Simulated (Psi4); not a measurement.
**UHF/aug-pcseg-2 (density fitting, sweep point 3) run of AlHClO (SMILES [O][AlH][Cl])**

Aim: the energy change on altering one bond length of AlHClO at UHF/aug-pcseg-2 (density fitting, sweep point 3), from 2 runs. 

Program for the calculation: Psi4 1.11.

### Step 1. The molecule

AlHClO has 4 atoms, charge 0, and is taken as a doublet. As SMILES, `[O][AlH][Cl]`. The coordinates come from a PBE0-D4/def2-TZVP relaxation.

Bond lengths: O1–Al2 1.729 Å, Al2–Cl3 2.081 Å, Al2–H4 1.566 Å. Angles: O1–Al2–Cl3 116.2°, O1–Al2–H4 118.8°, Cl3–Al2–H4 125.0°.

### Step 2. The energy at UHF/aug-pcseg-2 (density fitting, sweep point 3)

Contents of alclho.inp:

```
memory 1600 MB

molecule m {
  0 2
  O      0.290600    -1.035900     1.350600
  Al     0.118400     0.049000     0.015600
  Cl    -1.573200    -0.210600    -1.168800
  H      1.219700     1.137300    -0.217800
  symmetry c1
}

set basis aug-pcseg-2
set reference uhf
set puream true
set scf_type df
set maxiter 150

energy('hf')
```

The run is started by

```bash
$ psi4 -i alclho.inp -o alclho.out -n 1
```

alclho.out:

```text
Psi4 1.11 release

   => Loading Basis Set <=

    Name: AUG-PCSEG-2
    Role: ORBITAL
    Keyword: BASIS

         ---------------------------------------------------------
                                   SCF
                              UHF Reference
                        1 Threads,   1525 MiB Core
         ---------------------------------------------------------

  ==> Geometry <==

    Molecular point group: c1
    Full point group: C1

    Geometry (in Angstrom), charge = 0, multiplicity = 2:

       Center              X                  Y                   Z               Mass
    ------------   -----------------  -----------------  -----------------  -----------------
         O            0.872477095873    -0.764026327642     1.592103476960    15.994914619570
         AL           0.700277095873     0.320873672358     0.257103476960    26.981538530000
         CL          -0.991322904127     0.061273672358    -0.927296523040    34.968852682000
         H            1.801577095873     1.409173672358     0.023703476960     1.007825032230

  Running in c1 symmetry.

  Rotational constants: A =      0.84195  B =      0.13001  C =      0.11262 [cm^-1]
  Rotational constants: A =  25241.04701  B =   3897.57689  C =   3376.23773 [MHz]
  Nuclear repulsion =  118.890581239465817

  Charge       = 0
  Multiplicity = 2
  Electrons    = 39
  Nalpha       = 20
  Nbeta        = 19

  ==> Algorithm <==

  SCF Algorithm Type is DF.
  DIIS enabled.
  MOM disabled.
  Fractional occupation disabled.
  Guess Type is SAD.
  Energy threshold   = 1.00e-06
  Density threshold  = 1.00e-06
  Integral threshold = 1.00e-12

  ==> Primary Basis <==

  Basis Set: AUG-PCSEG-2
    Blend: AUG-PCSEG-2
    Number of shells: 55
    Number of basis functions: 169
    Number of Cartesian functions: 198
    Spherical Harmonics?: true
    Max angular momentum: 3

   => Loading Basis Set <=

    Name: (AUG-PCSEG-2 AUX)
    Role: JKFIT
    Keyword: DF_BASIS_SCF

  ==> Integral Setup <==

  DFHelper Memory: AOs need 0.081 GiB; user supplied 1.118 GiB.
  SCF_SUBTYPE=INCORE selected. In-core MEM_DF algorithm will be used.
  Using in-core AOs.

  ==> MemDFJK: Density-Fitted J/K Matrices <==

    J tasked:                   Yes
    K tasked:                   Yes
    wK tasked:                   No
    Memory [MiB]:              1144
    Algorithm:                 Core
    Schwarz Cutoff:           1E-12
    Mask sparsity (%):       1.2745
    Fitting Condition:        1E-10

   => Auxiliary Basis Set <=

  Basis Set: (AUG-PCSEG-2 AUX)
    Blend: DEF2-UNIVERSAL-JKFIT
    Number of shells: 107
    Number of basis functions: 351
    Number of Cartesian functions: 423
    Spherical Harmonics?: true
    Max angular momentum: 4

  Minimum eigenvalue in the overlap matrix is 2.9232545071E-04.
  Reciprocal condition number of the overlap matrix is 4.0003373347E-05.
    Using symmetric orthogonalization.

  ==> Pre-Iterations <==

  SCF Guess: Superposition of Atomic Densities via on-the-fly atomic UHF (no occupation information).

   -------------------------
    Irrep   Nso     Nmo
   -------------------------
     A        169     169
   -------------------------
    Total     169     169
   -------------------------

  ==> Iterations <==

                           Total Energy        Delta E     RMS |[F,P]|

   @DF-UHF iter SAD:  -775.79520883316627   -7.75795e+02   0.00000e+00
   @DF-UHF iter   1:  -776.51339611972946   -7.18187e-01   4.44625e-03 ADIIS/DIIS
   @DF-UHF iter   2:  -776.11658447624438    3.96812e-01   7.56065e-03 ADIIS/DIIS
   @DF-UHF iter   3:  -776.89480982917712   -7.78225e-01   1.24391e-03 ADIIS/DIIS
   @DF-UHF iter   4:  -776.95050718789685   -5.56974e-02   7.91204e-04 ADIIS/DIIS
   @DF-UHF iter   5:  -776.97657531444361   -2.60681e-02   1.84888e-04 ADIIS/DIIS
   @DF-UHF iter   6:  -776.97823806614963   -1.66275e-03   1.44503e-04 ADIIS/DIIS
   @DF-UHF iter   7:  -776.97963115210382   -1.39309e-03   1.21025e-04 ADIIS/DIIS
   @DF-UHF iter   8:  -776.98108379465168   -1.45264e-03   7.62367e-05 DIIS
   @DF-UHF iter   9:  -776.98208230888315   -9.98514e-04   6.02268e-05 DIIS
   @DF-UHF iter  10:  -776.98305466118677   -9.72352e-04   3.95753e-05 DIIS
   @DF-UHF iter  11:  -776.98356141252998   -5.06751e-04   2.58551e-05 DIIS
   @DF-UHF iter  12:  -776.98361806718333   -5.66547e-05   1.41365e-05 DIIS
   @DF-UHF iter  13:  -776.98366299039310   -4.49232e-05   7.52458e-06 DIIS
   @DF-UHF iter  14:  -776.98366465973299   -1.66934e-06   2.71847e-06 DIIS
   @DF-UHF iter  15:  -776.98366491299350   -2.53261e-07   9.20381e-07 DIIS
  Energy and wave function converged.

  ==> Post-Iterations <==

   @Spin Contamination Metric:   8.023745773E-03
   @S^2 Expected:                7.500000000E-01
   @S^2 Observed:                7.580237458E-01
   @S   Expected:                5.000000000E-01
   @S   Observed:                5.000000000E-01

    Orbital Energies [Eh]
    ---------------------

    Alpha Occupied:

       1A   -104.787578     2A    -58.461340     3A    -20.605982
       4A    -10.551069     5A     -8.019393     6A     -8.018520
       7A     -8.018517     8A     -4.923888     9A     -3.241461
      10A     -3.239624    11A     -3.238294    12A     -1.339875
      13A     -1.093155    14A     -0.648859    15A     -0.625883
      16A     -0.552889    17A     -0.551530    18A     -0.498416
      19A     -0.483890    20A     -0.471897

    Alpha Virtual:

      21A      0.020992    22A      0.025151    23A      0.027558
      24A      0.031249    25A      0.059423    26A      0.060453
      27A      0.092832    28A      0.094285    29A      0.101421
      30A      0.105153    31A      0.112071    32A      0.113232
      33A      0.124418    34A      0.135678    35A      0.139721
      36A      0.149752    37A      0.155864    38A      0.167039
      39A      0.170716    40A      0.179953    41A      0.188555
      42A      0.202901    43A      0.210841    44A      0.217691
      45A      0.229966    46A      0.246031    47A      0.259377
      48A      0.259874    49A      0.266556    50A      0.281909
      51A      0.291464    52A      0.295332    53A      0.318469
      54A      0.327817    55A      0.345949    56A      0.348501
      57A      0.385368    58A      0.393835    59A      0.399712
      60A      0.407497    61A      0.419330    62A      0.439674
      63A      0.446278    64A      0.480628    65A      0.494020
      66A      0.510785    67A      0.533005    68A      0.536073
      69A      0.540414    70A      0.549714    71A      0.599016
      72A      0.606790    73A      0.643219    74A      0.661272
      75A      0.664762    76A      0.673550    77A      0.685210
      78A      0.702131    79A      0.706327    80A      0.733351
      81A      0.737904    82A      0.764311    83A      0.801132
      84A      0.802339    85A      0.811692    86A      0.819159
      87A      0.829272    88A      0.891871    89A      0.895319
      90A      0.902619    91A      0.919746    92A      0.995007
      93A      0.998715    94A      1.014591    95A      1.033650
      96A      1.051844    97A      1.064752    98A      1.065776
      99A      1.116767   100A      1.146106   101A      1.159641
     102A      1.214394   103A      1.218492   104A      1.261324
     105A      1.272564   106A      1.334293   107A      1.365388
     108A      1.411635   109A      1.578188   110A      1.679048
     111A      1.680124   112A      1.810830   113A      1.831892
     114A      1.883143   115A      1.927425   116A      2.015820
     117A      2.038174   118A      2.060863   119A      2.223176
     120A      2.341182   121A      2.360803   122A      2.372912
     123A      2.538109   124A      2.584961   125A      2.589297
     126A      2.597729   127A      2.620049   128A      2.700103
     129A      2.724069   130A      2.760401   131A      2.775368
     132A      2.809654   133A      2.848700   134A      3.018614
     135A      3.174126   136A      3.363495   137A      3.401444
     138A      3.432979   139A      3.526199   140A      3.668302
     141A      3.691789   142A      4.108827   143A      4.121202
     144A      4.166871   145A      4.172653   146A      4.202047
     147A      4.214184   148A      4.385444   149A      4.429124
     150A      4.434195   151A      4.439849   152A      4.460201
     153A      4.506044   154A      4.551927   155A      4.677719
     156A      4.706553   157A      4.769024   158A      4.795531
     159A      4.828007   160A      4.923131   161A      5.112335
     162A      5.458635   163A      6.604486   164A      6.621472
     165A      6.822601   166A      6.838583   167A      7.094182
     168A     11.522265   169A     34.085279

    Beta Occupied:

       1A   -104.787460     2A    -58.461796     3A    -20.566009
       4A    -10.550945     5A     -8.019068     6A     -8.018480
       7A     -8.018289     8A     -4.924622     9A     -3.242132
      10A     -3.240126    11A     -3.239112    12A     -1.176492
      13A     -1.091650    14A     -0.602334    15A     -0.531687
      16A     -0.506370    17A     -0.501857    18A     -0.480384
      19A     -0.468405

    Beta Virtual:

      20A      0.021328    21A      0.023305    22A      0.026423
      23A      0.031006    24A      0.050658    25A      0.059966
      26A      0.060848    27A      0.093045    28A      0.098999
      29A      0.105305    30A      0.106224    31A      0.113144
      32A      0.118358    33A      0.125753    34A      0.135545
      35A      0.150574    36A      0.152612    37A      0.155598
      38A      0.167897    39A      0.173068    40A      0.181133
      41A      0.188704    42A      0.202845    43A      0.212142
      44A      0.220002    45A      0.233296    46A      0.246646
      47A      0.259836    48A      0.267141    49A      0.278395
      50A      0.281702    51A      0.294932    52A      0.300216
      53A      0.323309    54A      0.340066    55A      0.347182
      56A      0.349143    57A      0.385374    58A      0.394118
      59A      0.403501    60A      0.413430    61A      0.422368
      62A      0.439777    63A      0.451075    64A      0.488407
      65A      0.495315    66A      0.518050    67A      0.532610
      68A      0.542603    69A      0.546235    70A      0.555473
      71A      0.604505    72A      0.625372    73A      0.647447
      74A      0.661801    75A      0.670401    76A      0.673869
      77A      0.691675    78A      0.702587    79A      0.710037
      80A      0.738177    81A      0.745505    82A      0.770361
      83A      0.803071    84A      0.805258    85A      0.818195
      86A      0.819065    87A      0.845607    88A      0.893247
      89A      0.897441    90A      0.912362    91A      0.926086
      92A      0.995564    93A      1.004813    94A      1.032730
      95A      1.033778    96A      1.053255    97A      1.066499
      98A      1.069832    99A      1.122161   100A      1.146592
     101A      1.166692   102A      1.213888   103A      1.225791
     104A      1.271652   105A      1.271975   106A      1.336040
     107A      1.373232   108A      1.417670   109A      1.580081
     110A      1.681286   111A      1.686645   112A      1.846453
     113A      1.851292   114A      1.895607   115A      1.965247
     116A      2.055916   117A      2.061285   118A      2.084302
     119A      2.228753   120A      2.367860   121A      2.368437
     122A      2.384101   123A      2.560169   124A      2.585345
     125A      2.589410   126A      2.598516   127A      2.622466
     128A      2.700502   129A      2.727558   130A      2.765655
     131A      2.775668   132A      2.849223   133A      2.873300
     134A      3.094539   135A      3.190244   136A      3.382155
     137A      3.401471   138A      3.437141   139A      3.526450
     140A      3.671359   141A      3.696565   142A      4.108909
     143A      4.121321   144A      4.167153   145A      4.174547
     146A      4.202859   147A      4.216164   148A      4.401239
     149A      4.444230   150A      4.484352   151A      4.484374
     152A      4.499480   153A      4.527570   154A      4.571455
     155A      4.680343   156A      4.713584   157A      4.775123
     158A      4.814002   159A      4.829171   160A      4.939630
     161A      5.138154   162A      5.459641   163A      6.695899
     164A      6.713610   165A      6.858035   166A      6.906881
     167A      7.127972   168A     11.522394   169A     34.085431

    Final Occupation by Irrep:
              A
    DOCC [    19 ]
    SOCC [     1 ]
    NA   [    20 ]
    NB   [    19 ]

  @DF-UHF Final Energy:  -776.98366491299350

   => Energetics <=

    Nuclear Repulsion Energy =            118.8905812394658170
    One-Electron Energy =               -1313.9489614194451406
    Two-Electron Energy =                 418.0747152669858906
    Total Energy =                       -776.9836649129935040

  UHF NO Occupations:
  HONO-2 :   18  A 1.9986153
  HONO-1 :   19  A 1.9981011
  HONO-0 :   20  A 1.0000000
  LUNO+0 :   21  A 0.0018989
  LUNO+1 :   22  A 0.0013847
  LUNO+2 :   23  A 0.0006267
  LUNO+3 :   24  A 0.0000995

Computation Completed

Properties will be evaluated at   0.000000,   0.000000,   0.000000 [a0]

Properties computed using the SCF density matrix

 Multipole Moments:

 ------------------------------------------------------------------------------------
     Multipole            Electronic (a.u.)      Nuclear  (a.u.)        Total (a.u.)
 ------------------------------------------------------------------------------------

 L = 1.  Multiply by 2.5417464519 to convert [e a0] to [Debye]
 Dipole X            :         -1.6457132            1.9511550            0.3054418
 Dipole Y            :         -0.5049993            0.9637097            0.4587104
 Dipole Z            :         -0.8765478            0.6403065           -0.2362414
 Magnitude           :                                                    0.5995998

 ------------------------------------------------------------------------------------

	total time  =          2 seconds =       0.03 minutes

    Psi4 run time: 0:00:02.37
```

Run time: 3.3 s. Hardware: 1 thread of Intel Xeon 6975P-C (Granite Rapids), shared host; peak memory 0.28 GiB.

(Continued in part 2 of 2.)
